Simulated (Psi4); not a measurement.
# CH4NSi (SMILES [H]/N=C/[SiH2]) at UPBE/def2-SVPD

Aim: the vertical electron affinity of CH4NSi at UPBE/def2-SVPD, from 2 runs. 

The results are computed with Psi4 1.11.

1 further run of the same task is left out (set aside as unsound or not needed).

## 1. The system as given

CH4NSi: 7 atoms, total charge 0, spin state doublet. As SMILES, `[H]/N=C/[SiH2]`. The coordinates come from a GFN2-xTB relaxation.

Bond lengths: N1–C2 1.286 Å, C2–Si3 1.829 Å, N1–H4 1.018 Å, C2–H5 1.102 Å, Si3–H6 1.445 Å, Si3–H7 1.453 Å. Angles: N1–C2–Si3 119.7°, N1–C2–H5 123.0°, Si3–C2–H5 117.4°, C2–N1–H4 114.6°, C2–Si3–H6 123.1°, C2–Si3–H7 118.6°, H6–Si3–H7 118.3°.

## 2. Energy and gradient at UPBE/def2-SVPD

Input file calc.inp:

```
memory 1600 MB

molecule mol {
  0 2
  N     -2.92692121    -0.24972731    -0.30127904
  C     -0.59344959    -0.22136252    -0.97908600
  Si     1.86370460     0.38070423     1.37505921
  H     -4.17020982    -0.59566057    -1.72894823
  H      0.02039014    -0.54713240    -2.94139651
  H      1.32082407     0.83102596     4.01345704
  H      4.48568070     0.40213372     0.56219352
  units bohr
  symmetry c1
}

set {
  basis def2-SVPD
  reference uks
  puream true
  e_convergence 1e-09
  d_convergence 1e-08
  scf_type pk
  dft_radial_points 99
  dft_spherical_points 590
  maxiter 200
}

energy_value, wavefunction = gradient('pbe', return_wfn=True)
oeprop(wavefunction, 'MULLIKEN_CHARGES', 'WIBERG_LOWDIN_INDICES', 'DIPOLE')
print_variables()
```

Launch:

```sh
$ psi4 -n 1 calc.inp calc.out
```

calc.out:

```text
[...]
  Running in c1 symmetry.
[...]
  Nuclear repulsion =   91.149019506951177
[...]
  Multiplicity = 2
[...]
  Nalpha       = 16
  Nbeta        = 15
[...]
    Number of basis functions: 96
[...]
   @UKS iter   1:  -383.79061463206830    4.94088e-02   9.12444e-03 ADIIS/DIIS
[...]
   @UKS iter  14:  -384.24550680147183   -2.17710e-11   8.85273e-09 DIIS
[...]
   @S^2 Observed:                7.580701245E-01
[...]
  @UKS Final Energy:  -384.24550680147183
   => Energetics <=
    Nuclear Repulsion Energy =             91.1490195069511770
    One-Electron Energy =                -709.4537843136738502
    Two-Electron Energy =                 268.4243234446382758
    DFT Exchange-Correlation Energy =     -34.3650654393874362
    Empirical Dispersion Energy =           0.0000000000000000
    VV10 Nonlocal Energy =                  0.0000000000000000
    Total Energy =                       -384.2455068014718336
[...]
  -Total Gradient:
     Atom            X                  Y                   Z
    ------   -----------------  -----------------  -----------------
       1        0.010531876856    -0.002249141139    -0.015420437929
       2       -0.002858507185    -0.000155002636    -0.000244203950
       3        0.001399058271     0.001544852375     0.008130037962
       4        0.004221328589     0.002191531187     0.009984554367
       5       -0.003713097287     0.001423890681     0.009263661421
       6        0.005212683218    -0.002639357437    -0.016219267669
       7       -0.014790769153    -0.000116228935     0.004507640405
[...]
 Multipole Moments:
 ------------------------------------------------------------------------------------
     Multipole            Electronic (a.u.)      Nuclear  (a.u.)        Total (a.u.)
 ------------------------------------------------------------------------------------
 L = 1.  Multiply by 2.5417464519 to convert [e a0] to [Debye]
 Dipole X            :         -0.2470635            0.6517961            0.4047326
 Dipole Y            :          0.0495282           -0.1081478           -0.0586197
 Dipole Z            :          0.3418397           -0.8009593           -0.4591196
 Magnitude           :                                                    0.6148460
[...]
  Mulliken Charges: (a.u.)
   Center  Symbol    Alpha    Beta     Spin     Total
       1     N     3.67658  3.42921  0.24737 -0.10579
       2     C     2.85458  2.92259 -0.06801  0.22284
       3    SI     7.57259  6.59462  0.97798 -0.16721
       4     H     0.51601  0.52025 -0.00424 -0.03627
       5     H     0.61856  0.62397 -0.00541 -0.24254
       6     H     0.38315  0.44851 -0.06535  0.16834
       7     H     0.37852  0.46085 -0.08233  0.16063
   Total alpha = 16.00000, Total beta = 15.00000, Total charge = -0.00000
  Wiberg Bond Indices using Orthogonal Lowdin Orbitals:
[...]
```

Run time: 35 s. Hardware: 1 thread of Intel Xeon Platinum 8488C (Sapphire Rapids), shared host; peak memory 0.9 GiB.

## 3. The singlet anion: the energy at PBE/def2-SVPD

Input file ch4nsi.xyz:

```xyz
7
CH4NSi
N     -1.548860    -0.132150    -0.159430
C     -0.314040    -0.117140    -0.518110
Si     0.986230     0.201460     0.727650
H     -2.206780    -0.315210    -0.914920
H      0.010790    -0.289530    -1.556520
H      0.698950     0.439760     2.123830
H      2.373720     0.212800     0.297500
```

Input file ch4nsi.py:

```python
import psi4

psi4.set_memory(1600000000)
psi4.set_num_threads(1)
psi4.core.set_output_file('run.log', False)

with open('ch4nsi.xyz') as f:
    atoms = ''.join(f.readlines()[2:])
mol = psi4.geometry('-1 1\n' + atoms + 'symmetry c1')

psi4.set_options({
    'basis': 'def2-SVPD',
    'puream': True,
    'e_convergence': 1e-09,
    'd_convergence': 1e-08,
    'scf_type': 'pk',
    'dft_radial_points': 99,
    'dft_spherical_points': 590,
})

e, wfn = psi4.energy("pbe", return_wfn=True)
psi4.oeprop(wfn, "LOWDIN_CHARGES", "MAYER_INDICES", "QUADRUPOLE")
print('E =', round(e, 9))
```

Launch:

```sh
$ python ch4nsi.py
```

run.log:

```text
[...]
  Running in c1 symmetry.
[...]
  Nuclear repulsion =   91.149019540174649
[...]
  Multiplicity = 1
[...]
  Nalpha       = 16
  Nbeta        = 16
[...]
    Number of basis functions: 96
[...]
   @RKS iter   1:  -383.43773936730764    4.02284e-01   1.23198e-02 ADIIS/DIIS
[...]
   @RKS iter  14:  -384.27156769212689   -2.16005e-12   4.84365e-09 DIIS
[...]
    Orbital Energies [Eh]
    ---------------------
    Doubly Occupied:
       1A    -65.157896     2A    -13.760063     3A     -9.723248
       4A     -4.813508     5A     -3.228971     6A     -3.227764
       7A     -3.225459     8A     -0.591038     9A     -0.341905
      10A     -0.244465    11A     -0.235580    12A     -0.117751
      13A     -0.110577    14A     -0.087730    15A     -0.004752
      16A      0.074857
[...]
  @RKS Final Energy:  -384.27156769212689
   => Energetics <=
    Nuclear Repulsion Energy =             91.1490195401746490
    One-Electron Energy =                -716.6496718123299843
    Two-Electron Energy =                 275.8212734706724518
    DFT Exchange-Correlation Energy =     -34.5921888906440032
    Empirical Dispersion Energy =           0.0000000000000000
    VV10 Nonlocal Energy =                  0.0000000000000000
    Total Energy =                       -384.2715676921268937
[...]
 Multipole Moments:
 ------------------------------------------------------------------------------------
     Multipole            Electronic (a.u.)      Nuclear  (a.u.)        Total (a.u.)
 ------------------------------------------------------------------------------------
 L = 1.  Multiply by 2.5417464519 to convert [e a0] to [Debye]
 Dipole X            :         -0.8621774            0.6517961           -0.2103813
 Dipole Y            :         -0.0365256           -0.1081478           -0.1446734
 Dipole Z            :          0.1044999           -0.8009593           -0.6964594
 Magnitude           :                                                    0.7417859
 L = 2.  Multiply by 1.3450342976 to convert [e a0^2] to [Debye ang]
 Quadrupole XX       :       -180.4993578          149.5379035          -30.9614543
 Quadrupole XY       :        -21.3247116           20.9303774           -0.3943342
[...]
```

On the terminal:

```text
E = -384.271567692
```

Run time: 21 s. Hardware: 1 thread of Intel Xeon Platinum 8488C (Sapphire Rapids), shared host; peak memory 0.89 GiB.

## 4. Summary of results

Level: UPBE/def2-SVPD.

| quantity | value |
| --- | --- |
| doublet CH4NSi: total energy | -384.24551 Eh |
| doublet CH4NSi: dipole moment | 1.56 D |
| doublet CH4NSi: HOMO energy (highest over α and β) | -4.72 eV |
| doublet CH4NSi: LUMO energy (lowest over α and β) | -3.42 eV |
| doublet CH4NSi: ⟨S²⟩ | 0.758 |
| doublet CH4NSi: largest force on an atom | 0.967 eV/Å |
| singlet anion: total energy | -384.27157 Eh |
| singlet anion: HOMO energy | 2.04 eV |
| singlet anion: LUMO energy | 4.43 eV |
| singlet anion: HOMO–LUMO gap (to an unbound level, set by the basis) | 2.39 eV |
| vertical electron affinity (to the singlet anion) | 0.709 eV |

**Reading.** At fixed nuclei the extra electron is bound by 0.71 eV (68.4 kJ/mol). The largest force (doublet CH4NSi) is 0.97 eV/Å: the shape isn't a stationary point for this species at this level. Mulliken charges (doublet CH4NSi) run from -0.24 on H5 to +0.22 on C2; in a basis this large or diffuse they mean little. The HOMO (singlet anion) lies at positive energy, 2.04 eV, as semi-local functionals often give for anions; only total energies tell whether the electron is bound.
